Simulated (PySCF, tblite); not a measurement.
Isomers of C5H9O (doublet state), one GFN2-xTB conformer each. Single-point energies are computed at B3LYP/pcH-1 (PySCF, gas phase, no added dispersion term), electronic only. GFN2-xTB treats the open shell by occupation alone, and not every SCF solution was tested for stability.

Question: Rank them by B3LYP/pcH-1 energy, lowest first (kJ/mol).
A. `[CH2:1]=[C:2]([CH3:3])[O:4][CH:5][CH3:6]` (doublet state) with C1–C2–O4–C5 2°, C2–O4–C5–C6 178°
B. `C[C](C)C(C)=O` [radical]
C. `[CH2:1]=[C:2][O:3][CH:4]([CH3:5])[CH3:6]` (doublet state) with C1–C2–O3–C4 24°, C2–O3–C4–C5 -97°
D. `[CH2:1]=[CH:2][CH2:3][C:4]([CH3:5])[OH:6]` (doublet state) with C1–C2–C3–C4 -99°, C2–C3–C4–C5 -90°, C3–C4–O6–H 7°

Answer: B (0.0), D (116.9), A (125.9), C (186.3).

Neighbours under 21 kJ/mol apart (C=CC[C](C)O and C=C(C)O[CH]C) can change places with a better method, another conformer or zero-point energy. GFN2-xTB itself gives, in the same order: 0.0, 115.6, 93.5, 152.2. Both levels put the same isomer lowest; measured from each level's own lowest isomer, the values differ by up to 34.1 kJ/mol (C=[C]OC(C)C: 152.2 against 186.3).

What happens when harmonic zero-point energies from GFN2-xTB frequencies are added?

```tsv
SMILES	ZPE (kJ/mol)	electronic (kJ/mol)	with ZPE (kJ/mol)
C[C](C)C(C)=O	328.1	0.0	0.0
C=CC[C](C)O	326.0	116.9	114.8
C=C(C)O[CH]C	323.3	125.9	121.1
C=[C]OC(C)C	326.3	186.3	184.5
```

The zero-point energies span 4.8 kJ/mol. The order is unchanged.

Wall-clock times with 15 atoms in the input: PySCF (4 runs), 32 to 43 s each. They ran on one thread of various AMD EPYC and Arm Neoverse processors. The hosts were shared, so the times are rough.
